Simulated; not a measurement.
Pulling on the B1–F2 bond in BF (multiplicity 1 held). Energies count from the point at 1.265 Å.


U- levels take the lowest unrestricted solution at each point, which mixes spins at long bonds. Active spaces are followed from rest. Full CI gives the lowest state of the spin. Levels need not reach the same state.

Correlated levels freeze the cores.

The values were computed with Gaussian orbitals.

What energy at R = 5.060 Å does FIC-MRCISD on CASSCF(10,8)/6-31G give?

142.0 kcal/mol

Predict the energy at R = 5.060 Å from FCI/6-31G.

145.5 kcal/mol

Predict the energy at R = 5.060 Å from U-MP2/6-31G.

151.5 kcal/mol

Doubts at one or more of the structures used: a spin-contaminated determinant (U-MP2/6-31G).
